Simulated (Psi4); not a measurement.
# BH2SO (SMILES O[B]S): UMP2/aug-cc-pVDZ

Aim: the vertical doublet–quartet gap of BH2SO at UMP2/aug-cc-pVDZ, from 2 runs. 

The results are computed with Psi4 1.11.

1 further run of the same task is left out (set aside as unsound or not needed).

### 1 The system as given

BH2SO has 5 atoms, charge 0, and is taken as a doublet. As SMILES, `O[B]S`. Geometry: relaxed at PBE0-D4/def2-TZVP. This is a higher conformer, about 7 kJ/mol above the lowest found by a separate search.

Bond lengths: O1–B2 1.334 Å, B2–S3 1.785 Å, O1–H4 0.966 Å, S3–H5 1.356 Å. Angles: O1–B2–S3 132.0°, B2–O1–H4 116.7°, B2–S3–H5 99.8°.

### 2 A single-point energy at UMP2/aug-cc-pVDZ

Input file bh2os.json:

```json
{
 "schema_name": "qcschema_input",
 "schema_version": 1,
 "molecule": {
  "schema_name": "qcschema_molecule",
  "schema_version": 2,
  "symbols": ["O", "B", "S", "H", "H"],
  "geometry": [-2.44662841, -0.10336802, -0.8231647, -0.85850258, 1.56015789, 0.20730296, 2.36933862, 1.31184788, 1.15481163, -1.78975961, -1.77634256, -1.14271739, 2.81966035, -1.13119006, 0.52572181],
  "molecular_charge": 0,
  "molecular_multiplicity": 2,
  "fix_symmetry": "c1",
  "fix_com": true,
  "fix_orientation": true
 },
 "driver": "energy",
 "model": {
  "method": "mp2",
  "basis": "aug-cc-pVDZ"
 },
 "keywords": {
  "reference": "uhf",
  "puream": true,
  "e_convergence": 1e-09,
  "d_convergence": 1e-08,
  "scf_type": "pk",
  "num_frozen_docc": 7,
  "mp2_type": "conv",
  "maxiter": 200
 }
}
```

The run is started by

```bash
$ psi4 --qcschema bh2os.json -n 1 --memory 1600MB
```

stdout:

```text
[...]
  Running in c1 symmetry.
[...]
  Nuclear repulsion =   80.849772412487340
[...]
  Multiplicity = 2
[...]
  Nalpha       = 16
  Nbeta        = 15
[...]
    Number of basis functions: 91
[...]
   @UHF iter   1:  -498.17058581960396   -6.36751e-01   5.01551e-03 DIIS/ADIIS
[...]
   @UHF iter  15:  -498.27797590347012   -3.69482e-12   7.47244e-09 DIIS
[...]
   @S^2 Observed:                7.554868981E-01
[...]
    Orbital Energies [Eh]
    ---------------------
    Alpha Occupied:
       1A    -91.970986     2A    -20.610461     3A     -8.975363
       4A     -7.685693     5A     -6.656921     6A     -6.655724
       7A     -6.653760     8A     -1.404561     9A     -1.000400
      10A     -0.794544    11A     -0.645073    12A     -0.613797
      13A     -0.572332    14A     -0.483709    15A     -0.401341
      16A     -0.343847
    Alpha Virtual:
      17A      0.030540    18A      0.053658    19A      0.057957
      20A      0.061516    21A      0.074321    22A      0.092779
      23A      0.116823    24A      0.120207    25A      0.153787
[...]
  @UHF Final Energy:  -498.27797590347012
   => Energetics <=
    Nuclear Repulsion Energy =             80.8497724124873400
    One-Electron Energy =                -847.7650237544394258
    Two-Electron Energy =                 268.6372754384819359
    Total Energy =                       -498.2779759034701215
  UHF NO Occupations:
  HONO-2 :   14  A 1.9991534
  HONO-1 :   15  A 1.9985506
[...]
 Multipole Moments:
 ------------------------------------------------------------------------------------
     Multipole            Electronic (a.u.)      Nuclear  (a.u.)        Total (a.u.)
 ------------------------------------------------------------------------------------
 L = 1.  Multiply by 2.5417464519 to convert [e a0] to [Debye]
 Dipole X            :        -14.8268268           15.0737785            0.2469517
 Dipole Y            :        -26.0021158           25.0558787           -0.9462371
 Dipole Z            :        -12.5316209           12.3111877           -0.2204332
 Magnitude           :                                                    1.0024672
[...]
	SCS-MP2 Total Energy (a.u.)        :  -498.67147654837066
	SOS-MP2 Total Energy (a.u.)        :  -498.66591796829209
	SCSN-MP2 Total Energy (a.u.)       :  -498.46488936799716
[...]
	SOS-PI-MP2 Total Energy (a.u.)     :  -498.69575966558608
[...]
	MP2 Total Energy (a.u.)            :  -498.68259370852769
[...]
```

The result, in JSON:

```text
{
 "driver": "energy",
 "model": {
  "method": "mp2",
  "basis": "aug-cc-pVDZ"
 },
 "success": true,
 "return_result": -498.6825937085277,
 "properties": {
  "calcinfo_nbasis": 91,
  "calcinfo_nmo": 91,
  "calcinfo_nalpha": 16,
  "calcinfo_nbeta": 15,
  "calcinfo_natom": 5,
  "nuclear_repulsion_energy": 80.84977241248734,
  "return_energy": -498.6825937085277,
  "scf_one_electron_energy": -847.7650237544394,
  "scf_two_electron_energy": 268.63727543848194,
  "scf_dipole_moment": [0.24695172872456794, -0.9462370783500731, -0.22043315750702952],
  "scf_total_energy": -498.2779759034701,
  "scf_iterations": 15,
  "mp2_same_spin_correlation_energy": -0.10620083211761622,
  "mp2_opposite_spin_correlation_energy": -0.2984169729399642,
  "mp2_singles_energy": 0.0,
  "mp2_doubles_energy": -0.40461780505758044,
  "mp2_correlation_energy": -0.40461780505756906,
  "mp2_total_energy": -498.6825937085277
 }
}
```

Run time: 9 s. Hardware: 1 thread of Intel Xeon Platinum 8488C (Sapphire Rapids), shared host; peak memory 0.49 GiB.

### 3 The quartet at the same level

Changes to bh2os.json since step 2:

```diff
@@ -9,3 +9,3 @@
   "molecular_charge": 0,
-  "molecular_multiplicity": 2,
+  "molecular_multiplicity": 4,
   "fix_symmetry": "c1",
```

The run is started by

```bash
$ psi4 --qcschema bh2os.json -n 1 --memory 1600MB
```

stdout:

```text
[...]
  Running in c1 symmetry.
[...]
  Nuclear repulsion =   80.849772412487340
[...]
  Multiplicity = 4
[...]
  Nalpha       = 17
  Nbeta        = 14
[...]
    Number of basis functions: 91
[...]
   @UHF iter   1:  -497.92835038420475   -3.94516e-01   5.74749e-03 ADIIS/DIIS
[...]
   @UHF iter  15:  -498.08290279997181   -3.01270e-12   6.75834e-09 DIIS
[...]
   @S^2 Observed:                3.769711106E+00
[...]
    Orbital Energies [Eh]
    ---------------------
    Alpha Occupied:
       1A    -92.086224     2A    -20.555863     3A     -9.086475
       4A     -7.601797     5A     -6.782003     6A     -6.762926
       7A     -6.761612     8A     -1.358884     9A     -1.107260
      10A     -0.752505    11A     -0.678790    12A     -0.616049
      13A     -0.591529    14A     -0.537144    15A     -0.529838
      16A     -0.314133    17A     -0.191447
    Alpha Virtual:
      18A      0.022431    19A      0.052087    20A      0.064964
      21A      0.065151    22A      0.076866    23A      0.088358
      24A      0.104493    25A      0.121824    26A      0.132707
[...]
  @UHF Final Energy:  -498.08290279997181
   => Energetics <=
    Nuclear Repulsion Energy =             80.8497724124873400
    One-Electron Energy =                -846.7583073502266870
    Two-Electron Energy =                 267.8256321377675135
    Total Energy =                       -498.0829027999718051
  UHF NO Occupations:
  HONO-2 :   15  A 1.0000000
  HONO-1 :   16  A 1.0000000
[...]
 Multipole Moments:
 ------------------------------------------------------------------------------------
     Multipole            Electronic (a.u.)      Nuclear  (a.u.)        Total (a.u.)
 ------------------------------------------------------------------------------------
 L = 1.  Multiply by 2.5417464519 to convert [e a0] to [Debye]
 Dipole X            :        -13.3676156           15.0737785            1.7061629
 Dipole Y            :        -26.1891545           25.0558787           -1.1332757
 Dipole Z            :        -12.1269193           12.3111877            0.1842684
 Magnitude           :                                                    2.0565166
[...]
	SCS-MP2 Total Energy (a.u.)        :  -498.44831776136084
	SOS-MP2 Total Energy (a.u.)        :  -498.41400286418224
	SCSN-MP2 Total Energy (a.u.)       :  -498.26408545707488
[...]
	SOS-PI-MP2 Total Energy (a.u.)     :  -498.46918620821731
[...]
	MP2 Total Energy (a.u.)            :  -498.46176421168303
[...]
```

The result, in JSON:

```text
{
 "driver": "energy",
 "model": {
  "method": "mp2",
  "basis": "aug-cc-pVDZ"
 },
 "success": true,
 "return_result": -498.46176421168303,
 "properties": {
  "calcinfo_nbasis": 91,
  "calcinfo_nmo": 91,
  "calcinfo_nalpha": 17,
  "calcinfo_nbeta": 14,
  "calcinfo_natom": 5,
  "nuclear_repulsion_energy": 80.84977241248734,
  "return_energy": -498.46176421168303,
  "scf_one_electron_energy": -846.7583073502267,
  "scf_two_electron_energy": 267.8256321377675,
  "scf_dipole_moment": [1.7061629230599173, -1.1332757231267223, 0.1842683808304404],
  "scf_total_energy": -498.0829027999718,
  "scf_iterations": 15,
  "mp2_same_spin_correlation_energy": -0.10294469153585403,
  "mp2_opposite_spin_correlation_energy": -0.2759167201753651,
  "mp2_singles_energy": 0.0,
  "mp2_doubles_energy": -0.3788614117112192,
  "mp2_correlation_energy": -0.37886141171122745,
  "mp2_total_energy": -498.46176421168303
 }
}
```

Run time: 9 s. Hardware: 1 thread of Intel Xeon Platinum 8488C (Sapphire Rapids), shared host; peak memory 0.49 GiB.

### 4 Outcome

Level: UMP2/aug-cc-pVDZ, 7 core orbitals frozen.

| quantity | value |
| --- | --- |
| doublet: total energy | -498.68259 Eh |
| doublet: HOMO energy (Hartree–Fock orbitals) (highest over α and β) | -9.36 eV |
| doublet: LUMO energy (Hartree–Fock orbitals) (lowest over α and β) | 0.64 eV |
| doublet: correlation energy (7 core orbitals frozen) | -404.6 mEh |
| doublet: ⟨S²⟩ of the reference determinant | 0.755 |
| quartet: total energy | -498.46176 Eh |
| quartet: HOMO energy (Hartree–Fock orbitals) (highest over α and β) | -5.21 eV |
| quartet: LUMO energy (Hartree–Fock orbitals) (lowest over α and β) | -1.64 eV |
| quartet: correlation energy (7 core orbitals frozen) | -378.9 mEh |
| quartet: ⟨S²⟩ of the reference determinant | 3.770 |
| vertical energy of the quartet above the doublet | 6.009 eV |

At this shape the quartet lies 6.01 eV (139 kcal/mol) above the doublet.
